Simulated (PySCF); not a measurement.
Gas-phase reaction: 2 C₂H₆ + 2 CO → 2 HCHO (formaldehyde) + C₄H₈ (1-butene)

Computed with PySCF and rigid-rotor harmonic-oscillator thermochemistry at 1 bar. Table values come from the NASA 1993 polynomials. † marks an energy on the PBE0/def2-TZVP geometry and frequencies; other levels use their own. All species are closed-shell singlets.

PBE/def2-TZVP† gives ΔH°(298 K) = 121.4 kJ.

Problem. What does PBE0/def2-TZVP give, and where does the table lie?

Solution. PBE0/def2-TZVP: 135.6 kJ. Table: 171.1 kJ.
